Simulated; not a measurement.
A basis-limit estimate, worked out

The pair of CH4 (SMILES C, atoms 1–5) and CO2 (SMILES O=C=O, atoms 6–8), both closed shells, in one local arrangement (a lower one may exist), relaxed at PBE0-D4/def2-TZVP:

C1  (-0.056, 0.037, -1.302)
H2  (0.886, -0.487, -1.144)
H3  (-0.246, 0.122, -2.372)
H4  (0.005, 1.034, -0.867)
H5  (-0.867, -0.522, -0.836)
O6  (0.756, 0.887, 2.164)
C7  (0.093, -0.061, 2.173)
O8  (-0.571, -1.009, 2.185)
(Å)

Both fragments are computed in the basis of the whole pair.

Basis: def2-TZVPPD and def2-QZVPPD; cores frozen in the correlated methods.

Energies in eV:

| quantity | pair | first fragment | second fragment |
| --- | --- | --- | --- |
| Hartree–Fock, triple zeta (X = 3) | -6202.33381 | -1094.29004 | -5108.05541 |
| Hartree–Fock, quadruple zeta (X = 4) | -6202.60075 | -1094.35023 | -5108.26196 |
| MP2 correlation, X = 3 | -21.78032 | -5.40031 | -16.33471 |
| MP2 correlation, X = 4 | -23.27910 | -5.70979 | -17.52119 |
| CCSD(T) correlation, X = 3 | -23.03877 | -6.12540 | -16.86803 |

**Question.** Work out the interaction energy at the basis limit: extrapolate Hartree–Fock as E(X) = E∞ + A exp(−7.88 √X) and the MP2 correlation as E(X) = E∞ + B X^−2.97 (the exponents that Neese and Valeev fitted for def2-TZVPP and QZVPP, reused here for the diffuse sets), then add CCSD(T) − MP2 in triple zeta.

**Answer.** Each step is linear, so take the differences first (pair − first fragment − second fragment): Hartree–Fock 0.01164 (X = 3) and 0.01144 (X = 4); MP2 correlation -0.04530 and -0.04812; CCSD(T) correlation -0.04534.
Two points give E∞ = E(4) + w [E(4) − E(3)], with w = 1/(exp(7.88 (2 − √3)) − 1) = 0.1377 for Hartree–Fock and w = 1/((4/3)^2.97 − 1) = 0.7407 for the correlation.
Hartree–Fock: 0.01144 + 0.1377 × (-0.00020) = 0.0114 eV.
MP2 correlation: -0.04812 + 0.7407 × (-0.00282) = -0.0502 eV.
CCSD(T) − MP2: -0.04534 − (-0.04530) = 0.0000 eV.
Sum: 0.0114 + (-0.0502) + 0.0000 = -0.0388 eV, or -0.89 kcal/mol. Plain CCSD(T) in triple zeta gives -0.0337 eV, so the larger basis shifts the result by -0.0051 eV.

T1 diagnostic: at most 0.019.

For scale, one of the runs: CCSD(T)/def2-TZVPPD, 222 basis functions, launched by `dft run in.yaml --threads 4 --pin off --events-out ev --progress --plain --max-ram 9574MiB`. The run took 91 s on 4 CPU threads of an Arm Neoverse N1 (shared host), with 3.7 GiB of host memory at its peak.
